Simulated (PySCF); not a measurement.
Spectra and structures to be paired. Computed, not measured: PySCF, TDDFT wB97X-D/def2-SVPD, vertical, gas phase, core orbitals frozen in the response. Geometries: PBE0-D3(BJ)/def2-SVP; one conformer of each isolated species. Triplets are in the Tamm–Dancoff approximation. Relativistic effects are left out although some hold elements past zinc.

A. `CC(C)CC#[C][GeH3]` (C6H12Ge)
B. `[CH2](C(=C)C1CC1)[GeH3]` (C6H12Ge)
C. `C=P` (CH3P)
D. `[NH2][GeH2][C](=O)O` (CH5GeNO2)
E. `NC(=O)[C@@H]1COCCC1=O` (C6H9NO3)

Lowest singlet levels (six at most, fewer where fewer were computed) with oscillator strengths:

1. 206 nm (f 0.000); 197 nm (f 0.001); 197 nm (f 0.001); 171 nm (f 0.000); 170 nm (f 0.006); 154 nm (f 0.023)
2. 250 nm (f 0.008); 194 nm (f 0.034); 175 nm (f 0.087); 167 nm (f 0.062); 158 nm (f 0.017); 157 nm (f 0.008); T1 4.35 eV
3. 261 nm (f 0.009); 212 nm (f 0.216); 181 nm (f 0.021); 177 nm (f 0.007); 162 nm (f 0.143); 148 nm (f 0.064); T1 3.00 eV
4. 278 nm (f 0.000); 216 nm (f 0.001); 209 nm (f 0.013); 198 nm (f 0.012); 191 nm (f 0.001); 166 nm (f 0.075); T1 3.97 eV
5. 189 nm (f 0.379); 182 nm (f 0.004); 167 nm (f 0.014); 165 nm (f 0.095); 161 nm (f 0.017); 160 nm (f 0.022)

Question: Match each spectrum to its molecule.

Answer: 1 = A, 2 = D, 3 = C, 4 = E, 5 = B.
- A: S1 at 6.03 eV, HOMO→LUMO+1 (55%), HOMO-1→LUMO+2 (22%); Löwdin shares by element: HOMO carbon 80% or more, germanium 7%; LUMO germanium 51%, hydrogen 15% or more, carbon 8% or more (atoms not listed hold the other 26%); HOMO -9.37 and LUMO 1.80 eV.
- B: S1 at 6.55 eV, HOMO→LUMO (60%), HOMO→LUMO+1 (28%); Löwdin shares by element: HOMO carbon 74% or more (atoms not listed hold the other 26%); LUMO carbon 29% or more, germanium 27%, hydrogen 8% or more (atoms not listed hold the other 36%); HOMO -8.59 and LUMO 1.75 eV.
- C: S1 at 4.74 eV, HOMO-1→LUMO (99%); Löwdin shares by element: HOMO carbon 45%, phosphorus 41%, hydrogen 10% or more; LUMO phosphorus 49%, carbon 38%, hydrogen 6% or more; HOMO -9.65 and LUMO 0.00 eV; point group Cs.
- D: S1 at 4.96 eV, HOMO→LUMO (76%), HOMO-1→LUMO (14%); Löwdin shares by element: HOMO nitrogen 36%, oxygen 25% or more, carbon 12%, germanium 11% (atoms not listed hold the other 16%); LUMO oxygen 32%, carbon 29%, germanium 19% (atoms not listed hold the other 20%); HOMO -9.21 and LUMO 0.97 eV.
- E: S1 at 4.46 eV, HOMO-2→LUMO (34%), HOMO-1→LUMO (32%), HOMO→LUMO (23%); Löwdin shares by element: HOMO oxygen 52% or more, carbon 18% or more, nitrogen 8% (atoms not listed hold the other 22%); LUMO carbon 51% or more, oxygen 29% or more (atoms not listed hold the other 20%); HOMO -9.48 and LUMO 0.51 eV.

Run times: 5 timed runs behind this (TDDFT wB97X-D/def2-SVPD; inputs of 5 to 19 atoms) took 5.7 s to 18 min of wall time each (median 3 min), on one thread of Arm Neoverse V1 (where recorded). Some hosts were shared with other jobs, which can slow a run.
